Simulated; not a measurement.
# NaH₂ (doublet): trial inputs and their diagnosis

3 inputs are run for NaH₂ (doublet) as typed; the log has to tell whether the result can be used and what must change.

Method: the settings change from run to run; program: unnamed code, Gaussian basis.

18 further runs of the same task are left out: 6 for a known fault of the program, 5 that didn't finish, 7 set aside as unsound or not needed. Runs told in other sessions of the task aren't counted.

### Step 1. What is computed

The geometry is a PBE0/def2-TZVPD stationary point (not a proven minimum) of the parent state, kept for this charge and spin.

3 atoms, charge 0, spin multiplicity 2.

Atoms are counted from 1 here; the program's logs count them from 0.

Bond lengths: Na1–H2 2.066 Å, Na1–H3 2.066 Å. Angles: H2–Na1–H3 180.0°.

Coordinates:

```
Na    0.0000    0.0000    0.0000
H     0.0000    0.0000   -2.0658
H     0.0000    0.0000    2.0658
```

### Step 2. Attempt 1

in.yaml reads:

```yaml
crystal:
  periodic: [false, false, false]
  atoms:
    - {symbol: Na, position_ang: [0.000000, 0.000000, 0.000000]}
    - {symbol: H, position_ang: [0.000000, 0.000000, -2.065760]}
    - {symbol: H, position_ang: [0.000000, 0.000000, 2.065760]}
basis:
  gaussian: {orbitals: def2-SVP}
magnetization: {spin_polarized: false, initial_magnetization: 1}
correlation: {method: sc_nevpt2, electrons: valence, active_space: {window: {electrons: 3, orbitals: 3}, states: [{multiplicity: 2, weights: []}]}}
scf: {lower_state_search: full}
```

Started as:

```console
> dft run in.yaml --threads 1 --pin off --events-out ev --progress --plain --max-ram 2393MiB
```

Standard output:

```text
Error: set 0 has no weights, but each of its states needs one positive weight
```

It took 0.03 s on 1 thread of AMD EPYC 7B13, shared host.

What is wrong: The run was refused. The list of states asked for (weights, spin or count) can't be met. Fix: mend what the message names.

### Step 3. Attempt 2

in.yaml reads:

```yaml
crystal:
  periodic: [false, false, false]
  atoms:
    - {symbol: Na, position_ang: [0.000000, 0.000000, 0.000000]}
    - {symbol: H, position_ang: [0.000000, 0.000000, -2.065760]}
    - {symbol: H, position_ang: [0.000000, 0.000000, 2.065760]}
basis:
  gaussian: {orbitals: def2-mTZVP}
magnetization: {spin_polarized: false, initial_magnetization: 1}
correlation: {method: mrci, electrons: valence}
scf: {lower_state_search: light}
```

The command is unchanged.

Standard output:

```text
Error: YAML parse error: error: line 10 column 23: unknown variant `mrci`, expected one of mp2, rpa, ccsd, ccsd_t, bccd, bccd_t, ccsdt, ccsdt_q, ccsdt_q_b, ccsdtq, fci, sc_nevpt2, fic_nevpt4_sd, fic_mrcisd_q, fic_mrcisd_q_relaxed
  --> <input>:10:23
   |
 8 |   gaussian: {orbitals: def2-mTZVP}
 9 | magnetization: {spin_polarized: false, initial_magnetization: 1}
10 | correlation: {method: mrci, electrons: valence}
   |                       ^ unknown variant `mrci`, expected one of mp2, rpa, ccsd, ccsd_t, bccd, bccd_t, ccsdt, ccsdt_q, ccsdt_q_b, ccsdtq, fci, sc_nevpt2, fic_nevpt4_sd, fic_mrcisd_q, fic_mrcisd_q_relaxed
11 | scf: {lower_state_search: light}
   |
```

Run time: 0.03 s. Hardware: 1 thread of AMD EPYC 7B13, shared host.

What is wrong: The run was refused. The method's name isn't one that the program knows. To mend it, name one from the list in the message.

### Step 4. Attempt 3

in.yaml reads:

```yaml
crystal:
  periodic: [false, false, false]
  atoms:
    - {symbol: Na, position_ang: [0.000000, 0.000000, 0.000000]}
    - {symbol: H, position_ang: [0.000000, 0.000000, -2.065760]}
    - {symbol: H, position_ang: [0.000000, 0.000000, 2.065760]}
basis:
  gaussian: {orbitals: aug-cc-pVDZ, fitting: {mean_field: def2-universal-jkfit}}
magnetization: {spin_polarized: false, initial_magnetization: 1}
correlation: {method: dmrg, electrons: outside_noble_gas}
accuracy: high
output: {forces: true}
```

Launched as before.

Standard output:

```text
Error: YAML parse error: error: line 10 column 23: unknown variant `dmrg`, expected one of mp2, rpa, ccsd, ccsd_t, bccd, bccd_t, ccsdt, ccsdt_q, ccsdt_q_b, ccsdtq, fci, sc_nevpt2, fic_nevpt4_sd, fic_mrcisd_q, fic_mrcisd_q_relaxed
  --> <input>:10:23
   |
 8 |   gaussian: {orbitals: aug-cc-pVDZ, fitting: {mean_field: def2-universal-jkfit}}
 9 | magnetization: {spin_polarized: false, initial_magnetization: 1}
10 | correlation: {method: dmrg, electrons: outside_noble_gas}
   |                       ^ unknown variant `dmrg`, expected one of mp2, rpa, ccsd, ccsd_t, bccd, bccd_t, ccsdt, ccsdt_q, ccsdt_q_b, ccsdtq, fci, sc_nevpt2, fic_nevpt4_sd, fic_mrcisd_q, fic_mrcisd_q_relaxed
11 | accuracy: high
12 | output: {forces: true}
   |
```

Run time: 0.03 s. Hardware: 1 thread of AMD EPYC 7B13, shared host.

**Diagnosis.** The run was refused. The method's name isn't one that the program knows. Fix: name one from the list in the message.

### Step 5. How the runs ended

```csv
attempt,level,ended,cause,time
1,"NEVPT2(3,3)/def2-SVP",refused,"the list of states asked for (weights, spin or count) can't be met",0.03 s
2,'mrci'/def2-mTZVP,refused,the method's name isn't one that the program knows,0.03 s
3,'dmrg'/aug-cc-pVDZ,refused,the method's name isn't one that the program knows,0.03 s
```

3 refused.
